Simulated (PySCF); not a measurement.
Molecule: SMILES CSC, C$_{2}$H$_{6}$S.

Molfile (atoms numbered from 1):
```
C2H6S
     RDKit          3D

  9  8  0  0  0  0  0  0  0  0999 V2000
    1.2996    0.4269    0.2831 C   0  0  0  0  0  0  0  0  0  0  0  0
    0.0601    0.5032   -1.0237 S   0  0  0  0  0  0  0  0  0  0  0  0
   -1.2686   -0.4242   -0.2328 C   0  0  0  0  0  0  0  0  0  0  0  0
    1.5980   -0.6114    0.4984 H   0  0  0  0  0  0  0  0  0  0  0  0
    2.1811    0.9769   -0.0753 H   0  0  0  0  0  0  0  0  0  0  0  0
    0.9416    0.9050    1.2084 H   0  0  0  0  0  0  0  0  0  0  0  0
   -0.9632   -1.4585   -0.0101 H   0  0  0  0  0  0  0  0  0  0  0  0
   -2.1090   -0.4520   -0.9406 H   0  0  0  0  0  0  0  0  0  0  0  0
   -1.6069    0.0648    0.6941 H   0  0  0  0  0  0  0  0  0  0  0  0
  1  2  1  0
  2  3  1  0
  1  4  1  0
  1  5  1  0
  1  6  1  0
  3  7  1  0
  3  8  1  0
  3  9  1  0
M  END
```

Geometry PBE0-D3(BJ)/def2-SVP throughout; GIAO in PySCF 2.14, gas phase, one conformer, non-relativistic; equivalent atoms averaged; basis pcSseg-2.

**Question.** How do the absolute shieldings σ depend on the functional? (ppm; last column core-seconds on shared hosts with different chips, so compare them loosely)

**Answer.** 
```
functional                    kind  C1/C3     S2  H4/H5/H6/H7/H8/H9  core-s
        HF            Hartree–Fock  171.4  617.8              29.77     4.2
       LDA                     LDA  156.8  545.1              28.68      10
       PBE                     GGA  155.3  547.4              29.08      13
      BLYP                     GGA  149.8  513.4              29.23      14
      BP86                     GGA  155.2  544.9              29.15      13
      OPBE                     GGA  161.0  582.3              29.17      13
       KT2                     GGA  158.8  572.3              29.06      16
       KT3                     GGA  157.2  564.7              29.24      14
     B97-D                     GGA  154.3  541.1              29.27      13
     B3LYP           global hybrid  155.3  540.1              29.32     8.6
      PBE0           global hybrid  161.5  577.0              29.24     8.3
  mPW1PW91           global hybrid  160.8  572.1              29.30     8.3
      WP04           global hybrid  147.4  502.4              29.66      16
     B97-2           global hybrid  160.3  572.9              29.33      15
 BHandHLYP           global hybrid  162.0  570.7              29.45      16
 CAM-B3LYP  range-separated hybrid  160.2  554.8              29.33      21
   wB97X-D  range-separated hybrid  162.4  573.6              29.40      20
   LC-wPBE  range-separated hybrid  168.2  594.5              29.45      27
```

**Question.** Which nucleus moves most, in ppm?

**Answer.** S2 (sulfide sulfur): from 502.4 ppm with WP04 to 617.8 ppm with HF. The smallest spread is 1.09 ppm, at H4/H5/H6/H7/H8/H9. Proton shifts span only some 12 ppm, so a few tenths of a ppm matter as much there as several ppm in carbon.

Hardware for the timed runs behind this: one thread of various AMD EPYC, Arm Neoverse and Intel Xeon processors. The machines were shared with other jobs.
